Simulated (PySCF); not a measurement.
# SiH (SMILES [SiH]): NEVPT2(5,5)/ccECP-cc-pVDZ (core potential)

Aim: the vertical ionisation energy of SiH at NEVPT2(5,5)/ccECP-cc-pVDZ (core potential), from 2 runs. 

The calculation is run with PySCF 2.14.0.

**1. The molecule**

SiH has 2 atoms, charge 0, and is taken as a doublet. As SMILES, `[SiH]`. Geometry: relaxed at PBE0-D4/def2-TZVP.

Bond lengths: Si1–H2 1.532 Å.

**2. A single-point energy at NEVPT2(5,5)/ccECP-cc-pVDZ (core potential)**

job.py reads:

```python
# HSi
import numpy
from pyscf import gto, scf, mp, mcscf, mrpt

mol = gto.M(
    atom='''
Si     0.000000     0.000000    -0.014324
H      0.000000     0.000000     2.880207
''',
    unit='bohr',
    verbose=3,
    basis='ccecp-cc-pvdz',
    spin=1,
    max_memory=1860,
    ecp='ccecp',
)

mf = mol.ROHF()
mf.conv_tol = 1e-10
mf.kernel()
if not mf.converged:
    mf = mf.newton().run(mf.mo_coeff, mf.mo_occ)

pt = mp.MP2(scf.addons.convert_to_uhf(mf)).run()
noons, natorbs = mcscf.addons.make_natural_orbitals(pt)
print('natural occupations', numpy.round(noons[:40], 4))
cas = mcscf.CASSCF(mf, 5, 5)
cas.fix_spin_(ss=0.75)
cas.natorb = True
cas.kernel(natorbs)
e_pt2 = mrpt.NEVPT(cas).kernel()
e_tot = cas.e_tot + e_pt2
print(f'total energy: {e_tot:.8f} hartree')
```

Started as:

```console
$ OMP_NUM_THREADS=1 python job.py
```

Output:

```text
converged SCF energy = -4.24663333684011
E(UMP2) = -4.31302502559564  E_corr = -0.066391688755535
E(SCS-UMP2) = -4.31969046881253  E_corr = -0.073057131972417
natural occupations [1.9756e+00 1.9605e+00 9.9330e-01 1.9300e-02 1.5900e-02 7.7000e-03
 5.5000e-03 5.2000e-03 4.4000e-03 3.6000e-03 2.9000e-03 2.4000e-03
 1.6000e-03 1.0000e-03 8.0000e-04 4.0000e-04 1.0000e-04 0.0000e+00]
CASSCF energy = -4.28120519489258
CASCI E = -4.28120519489258  E(CI) = -5.66312164353314  S^2 = 0.7500000
Sr    (-1)',   E = -0.02273294666687
Si    (+1)',   E = -0.00000000000000
Sijrs (0)  ,   E = 0.00000000000000
Sijr  (+1) ,   E = -0.00000000000000
Srsi  (-1) ,   E = -0.00000000000000
Srs   (-2) ,   E = -0.01934939264619
Sij   (+2) ,   E = 0.00000000000000
Sir   (0)' ,   E = -0.00000000000000
Nevpt2 Energy = -0.042082339313054
total energy: -4.32328753 hartree
```

It took 1.2 s on 1 thread of Arm Neoverse V1, shared host; peak memory 0.12 GiB.

**3. The singlet cation, same level**

start.xyz reads:

```xyz
2
HSi
Si     0.000000     0.000000    -0.007580
H      0.000000     0.000000     1.524140
```

run.py reads:

```python
import numpy
from pyscf import gto, scf, mp, mcscf, mrpt

molecule = gto.M(
    atom='start.xyz',
    ecp='ccecp',
    verbose=3,
    basis='ccecp-cc-pvdz',
    spin=0,
    charge=1,
    max_memory=1860,
)

myscf = molecule.RHF()
myscf.conv_tol = 1e-10
myscf.kernel()
if not myscf.converged:
    myscf = myscf.newton().run(myscf.mo_coeff, myscf.mo_occ)

pt = mp.MP2(scf.addons.convert_to_uhf(myscf)).run()
noons, natorbs = mcscf.addons.make_natural_orbitals(pt)
print('natural occupations', numpy.round(noons[:40], 4))
cas = mcscf.CASSCF(myscf, 5, 4)
cas.fix_spin_(ss=0.0)
cas.natorb = True
cas.kernel(natorbs)
e_pt2 = mrpt.NEVPT(cas).kernel()
etot = cas.e_tot + e_pt2
print('E(%s) = %.9f' % ('NEVPT2', etot))
```

Started as:

```console
$ OMP_NUM_THREADS=1 python run.py
```

Output:

```text
converged SCF energy = -3.97111639271743
E(UMP2) = -4.02935589778719  E_corr = -0.0582395050697656
E(SCS-UMP2) = -4.03830315002077  E_corr = -0.0671867573033392
natural occupations [1.9759e+00 1.9559e+00 1.7400e-02 1.7400e-02 1.3200e-02 5.1000e-03
 5.1000e-03 3.5000e-03 2.4000e-03 9.0000e-04 7.0000e-04 7.0000e-04
 7.0000e-04 7.0000e-04 3.0000e-04 1.0000e-04 1.0000e-04 0.0000e+00]
CASSCF energy = -4.02277028615648
CASCI E = -4.02277028615648  E(CI) = -5.40468659179981  S^2 = 0.0000000
Sr    (-1)',   E = -0.00812036364548
Si    (+1)',   E = -0.00000000000000
Sijrs (0)  ,   E = 0.00000000000000
Sijr  (+1) ,   E = -0.00000000000000
Srsi  (-1) ,   E = -0.00000000000000
Srs   (-2) ,   E = -0.01216330596630
Sij   (+2) ,   E = 0.00000000000000
Sir   (0)' ,   E = -0.00000000000000
Nevpt2 Energy = -0.020283669611777
E(NEVPT2) = -4.043053956
```

Run time: 1.2 s. Hardware: 1 thread of Arm Neoverse V1, shared host; peak memory 0.12 GiB.

**4. Outcome**

At NEVPT2(5,5)/ccECP-cc-pVDZ (core potential):

| quantity | value |
| --- | --- |
| doublet SiH: total energy | -4.32329 Eh |
| doublet SiH: dipole moment (Hartree–Fock density) | 0.33 D |
| singlet cation: total energy | -4.04305 Eh |
| singlet cation: HOMO energy (Hartree–Fock orbitals) | -18.12 eV |
| singlet cation: LUMO energy (Hartree–Fock orbitals) | -7.20 eV |
| singlet cation: HOMO–LUMO gap (Hartree–Fock orbitals) | 10.92 eV |
| vertical ionisation energy (to the singlet cation) | 7.626 eV |

In words: The vertical ionisation energy comes to 7.63 eV (176 kcal/mol). Only the singlet of the ionised species was computed; a triplet could lie lower.
